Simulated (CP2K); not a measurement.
# BSiH5 (boranylsilane): PM6

What is the vertical singlet–triplet gap of BSiH5 (boranylsilane) at PM6? 

The results are computed with CP2K 2026.2.

3 further runs of the same task are left out: 1 that didn't finish, 2 set aside as unsound or not needed.

### 1 The system as given

BSiH5 has 7 atoms, charge 0, and is taken as a singlet. SMILES: `B[SiH3]`. The coordinates come from a PBE0-D4/def2-TZVP relaxation.

Bond lengths: B1–Si2 2.010 Å, B1–H3 1.196 Å, B1–H4 1.195 Å, Si2–H5 1.492 Å, Si2–H6 1.492 Å, Si2–H7 1.487 Å. Angles: B1–Si2–H5 108.8°, B1–Si2–H6 108.8°, B1–Si2–H7 115.1°, Si2–B1–H3 118.9°, Si2–B1–H4 123.6°, H5–Si2–H6 107.3°, H5–Si2–H7 108.3°, H6–Si2–H7 108.3°, H3–B1–H4 117.5°.

### 2 A single-point energy at PM6

qs.inp

```
&GLOBAL
  PROJECT qs
  RUN_TYPE ENERGY
  PRINT_LEVEL MEDIUM
&END GLOBAL

&FORCE_EVAL
  METHOD Quickstep
  &DFT
    CHARGE 0
    MULTIPLICITY 1
    # Quickstep
    &QS
      METHOD PM6
      EPS_DEFAULT 1.0E-10
      &SE
        &COULOMB
          CUTOFF [angstrom] 50
          RC_RANGE [angstrom] 0
        &END COULOMB
        &EXCHANGE
          CUTOFF [angstrom] 50
          RC_RANGE [angstrom] 0
        &END EXCHANGE
      &END SE
    &END QS
    # isolated system
    &POISSON
      PERIODIC NONE
      POISSON_SOLVER ANALYTIC
    &END POISSON
    # self-consistent field
    &SCF
      SCF_GUESS ATOMIC
      EPS_SCF 1.0E-07
      MAX_SCF 100
      &DIAGONALIZATION
        ALGORITHM STANDARD
      &END DIAGONALIZATION
      &MIXING
        METHOD DIRECT_P_MIXING
        ALPHA 0.4
      &END MIXING
    &END SCF
    &PRINT
      &MOMENTS
        PERIODIC F
        REFERENCE COM
        MAX_MOMENT 1
      &END MOMENTS
      &MO ON
        ENERGIES T
        OCCUPATION_NUMBERS T
        NDIGITS 6
        &EACH
          QS_SCF 0
        &END EACH
        ADD_LAST NUMERIC
      &END MO
      &HIRSHFELD OFF
      &END HIRSHFELD
    &END PRINT
  &END DFT
  &SUBSYS
    # vacuum box
    &CELL
      ABC [angstrom] 10.6 11.4 10.4
      PERIODIC NONE
    &END CELL
    &COORD
      B      5.082550     4.703900     5.648100
      Si     5.214850     6.678200     5.295300
      H      3.999750     4.202300     5.733900
      H      6.032150     3.990400     5.779200
      H      4.509750     6.986300     4.016600
      H      4.502150     7.409600     6.383400
      H      6.600250     7.211700     5.204300
    &END COORD
  &END SUBSYS
&END FORCE_EVAL
```

The run is started by

```sh
$ OMP_NUM_THREADS=1 cp2k.psmp -i qs.inp > qs.out 2>&1
```

What it wrote:

```text
CP2K| version string:                                       CP2K version 2026.2
[...]
 GLOBAL| Method name                                                        CP2K
[...]
 GLOBAL| Run type                                                         ENERGY
[...]
                             - Atoms:                                          7
[...]
                             - Spherical basis functions:                     18
[...]
 Number of electrons:                                                         12
[...]
     1 P_Mix/Diag. 0.40E+00    0.0     0.76781250        -4.2132810286 -4.21E+00
[...]
    18 DIIS/Diag.  0.87E-07    0.0     0.00000010        -7.0984404507 -3.27E-13
  *** SCF run converged in    18 steps ***
  Core-core repulsion energy [eV]:                            313.74628475797704
  Core Hamiltonian energy [eV]:                              -262.74887409954835
  Two-electron integral energy [eV]:                         -488.31159709330518
  Electronic energy [eV]:                                    -506.90467264620099
  Total energy [eV]:                                         -193.15838788822393
  Atomic reference energy [eV]:                               196.08126676552891
  Heat of formation [kcal/mol]:                                67.40319349728117
[...]
 SE_DIPOLE| Moment [Debye]         -0.03358936       0.20927310      -0.03759165
 SE_DIPOLE| Derivative [a.u.]       0.00000000       0.00000000       0.00000000
 ENERGY| Total FORCE_EVAL ( QS ) energy [hartree]             -7.098440450748500
[...]
```

Wall time 0.22 s (1 thread of Arm Neoverse V2, shared host).

### 3 The triplet

molecule.inp

```
&GLOBAL
  PROJECT_NAME molecule
  RUN_TYPE ENERGY
  PRINT_LEVEL MEDIUM
&END GLOBAL

&FORCE_EVAL
  METHOD QUICKSTEP
  &DFT
    MULTIPLICITY 3
    UNRESTRICTED_KOHN_SHAM T
    ! Quickstep
    &QS
      METHOD PM6
      EPS_DEFAULT 1.0E-10
      &SE
        &COULOMB
          CUTOFF [angstrom] 50
          RC_RANGE [angstrom] 0
        &END COULOMB
        &EXCHANGE
          CUTOFF [angstrom] 50
          RC_RANGE [angstrom] 0
        &END EXCHANGE
      &END SE
    &END QS
    ! isolated system
    &POISSON
      PERIODIC NONE
      POISSON_SOLVER ANALYTIC
    &END POISSON
    &SCF
      SCF_GUESS ATOMIC
      EPS_SCF 1.0E-07
      MAX_SCF 100
      &DIAGONALIZATION
        ALGORITHM STANDARD
      &END DIAGONALIZATION
      &MIXING
        METHOD DIRECT_P_MIXING
        ALPHA 0.4
      &END MIXING
    &END SCF
    &PRINT
      &MOMENTS
        PERIODIC F
        REFERENCE COM
        MAX_MOMENT 1
      &END MOMENTS
      &MO ON
        ENERGIES T
        OCCUPATION_NUMBERS T
        NDIGITS 6
        &EACH
          QS_SCF 0
        &END EACH
        ADD_LAST NUMERIC
      &END MO
      &HIRSHFELD OFF
      &END HIRSHFELD
    &END PRINT
  &END DFT
  ! structure
  &SUBSYS
    &CELL
      ABC 10.6 11.4 10.4
      PERIODIC NONE
    &END CELL
    &COORD
      B      5.082550     4.703900     5.648100
      Si     5.214850     6.678200     5.295300
      H      3.999750     4.202300     5.733900
      H      6.032150     3.990400     5.779200
      H      4.509750     6.986300     4.016600
      H      4.502150     7.409600     6.383400
      H      6.600250     7.211700     5.204300
    &END COORD
  &END SUBSYS
&END FORCE_EVAL
```

The run is started by

```sh
$ OMP_NUM_THREADS=1 cp2k.psmp -i molecule.inp -o molecule.out
```

What it wrote:

```text
CP2K| version string:                                       CP2K version 2026.2
[...]
 GLOBAL| Method name                                                        CP2K
[...]
 GLOBAL| Run type                                                         ENERGY
[...]
                             - Atoms:                                          7
[...]
                             - Spherical basis functions:                     18
[...]
 Number of electrons:                                                          7
[...]
     1 P_Mix/Diag. 0.40E+00    0.0     0.52378327        -4.2132810286 -4.21E+00
[...]
    82 DIIS/Diag.  0.23E-08    0.0     8.1245E-09        -6.9794507975  1.02E-09
  *** SCF run converged in    82 steps ***
  Core-core repulsion energy [eV]:                            313.74628475797704
  Core Hamiltonian energy [eV]:                              -260.94311417724111
  Two-electron integral energy [eV]:                         -485.44737067620400
  Electronic energy [eV]:                                    -503.66679951534320
  Total energy [eV]:                                         -189.92051475736611
  Atomic reference energy [eV]:                               196.08126676552891
  Heat of formation [kcal/mol]:                               142.07032762091151
[...]
 SE_DIPOLE| Moment [Debye]          0.19049811       1.48086776      -0.26446811
 SE_DIPOLE| Derivative [a.u.]       0.00000000       0.00000000       0.00000000
 ENERGY| Total FORCE_EVAL ( QS ) energy [hartree]             -6.979450797450228
[...]
```

Wall time 0.32 s (1 thread of Arm Neoverse V2, shared host).

### 4 What came out

Level: PM6.

| quantity | value |
| --- | --- |
| singlet: total energy | -7.09844 Eh |
| singlet: dipole moment | 0.22 D |
| singlet: HOMO energy | -9.48 eV |
| singlet: heat of formation | 67.4 kcal/mol |
| triplet: total energy | -6.97945 Eh |
| triplet: dipole moment | 1.52 D |
| triplet: HOMO energy (highest over α and β) | -6.27 eV |
| triplet: heat of formation | 142.1 kcal/mol |
| vertical energy of the triplet above the singlet | 3.238 eV |

In words: At this shape the triplet lies 3.24 eV (312 kJ/mol) above the singlet.
